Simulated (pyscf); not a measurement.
Single points on ωB97X-D3(BJ)/def2-SVP structures (PySCF, gas phase).

Estimate the classical barrier height and the reaction energy of `[F][C]([SiH3])[O][SiH3]` [doublet] + `[FH]` -> `[F][C]([F])([SiH3])[O][SiH3]` + `[H]` [doublet] at ωB97M-D3(BJ)/def2-TZVP. The step runs on the doublet surface, breaks F–H and forms C–F; take the separated reactants as zero.

ΔE‡ = 2.16 eV, ΔE = +0.91 eV. Zero-point energy shifts the barrier by -0.11 eV. It is an atom transfer, with an imaginary mode of 1907i cm⁻¹. On the reactant side the descent ends in a complex (not fully relaxed), 0.26 eV under the separated species and 2.51 eV under the saddle at ωB97X-D3(BJ)/def2-TZVP. At ωB97X-D3(BJ) the barrier from the zero used here is 2.26 eV. F–C•(SiH₃)–O–SiH₃ lies 1.43 eV over its isomer F–CH•–SiH₂–O–SiH₃ (electronic energy, ωB97M-D3(BJ)). F–C(F)(SiH₃)–O–SiH₃ lies 3.44 eV over its isomer F–CH₂–SiH₂–O–SiH₂–F (electronic energy, ωB97M-D3(BJ)). This is the saddle that the search found; another between the same sides may lie lower. The angle at the transferred F is 172°.
